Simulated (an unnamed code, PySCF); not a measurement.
Wanted: the gas-phase enthalpy of formation of CC(C)C at 298 K. Reaction (SMILES): CC(C)C [2-methylpropane] + 2 C (CH4) → 3 CC (C2H6); bond separation energy.

Each molecule is optimised on its own at B3LYP-D3(BJ)/def2-TZVP (unnamed code). Correlated levels leave the core frozen unless marked. UHF or UKS for open shells. No spin-orbit coupling. No relativistic terms. Basis-set limits of correlation are two-point, X^-3; Hartree-Fock from the larger set. The bracket is a focal-point correction in the basis named. Thermal terms are rigid-rotor harmonic-oscillator values from B3LYP-D3(BJ) frequencies (PySCF) at 298.15 K and 1 atm. 1 Eh = 627.5095 kcal/mol. PBE is always shown; the other two functionals were drawn at random. The atomisation route leaves out scalar relativity and anharmonic zero-point terms, the atoms' spin-orbit terms, and in the frozen-core level the core correlation. Atomic data: G2/97 table in ASE.

Tabulated enthalpies of formation of the partners: C (CH4) -17.8 kcal/mol, ATcT 1.112; CC (C2H6) -20.0 kcal/mol, ATcT 1.112.

```csv
level,computed ΔH of the reaction (kcal/mol),ΔHf by atomisation and measured atoms (kcal/mol)
PBE/def2-TZVPD (unnamed code),4.8,-41.3
r2SCAN-D4/def2-TZVPD (unnamed code + dftd4),6.8,-30.3
wB97M-V/def2-TZVPD (unnamed code),6.7,-31.1
"RI-MP2/CBS(cc-pVTZ,cc-pVQZ)+[CCSD(T)-MP2]/cc-pVTZ (unnamed code)",7.2,-31.3
```

**Question.** Derive ΔHf from the reaction at each level, and compare how far the levels part by the two routes.

**Answer.** 
The partners sum to -24.4 kcal/mol (products minus other reactants), so ΔHf = (-24.4 - ΔH):
- PBE/def2-TZVPD: -29.2; errors +3.2 by the reaction, -8.9 by atomisation
- r2SCAN-D4/def2-TZVPD: -31.2; errors +1.2 by the reaction, +2.1 by atomisation
- wB97M-V/def2-TZVPD: -31.1; errors +1.3 by the reaction, +1.3 by atomisation
- RI-MP2/CBS(cc-pVTZ,cc-pVQZ)+[CCSD(T)-MP2]/cc-pVTZ: -31.6; errors +0.8 by the reaction, +1.1 by atomisation
All levels span 2.4 kcal/mol by the reaction and 11.0 by atomisation; without PBE they span 0.5 and 1.0. The errors are against the measured -32.4 kcal/mol (ATcT 1.112).
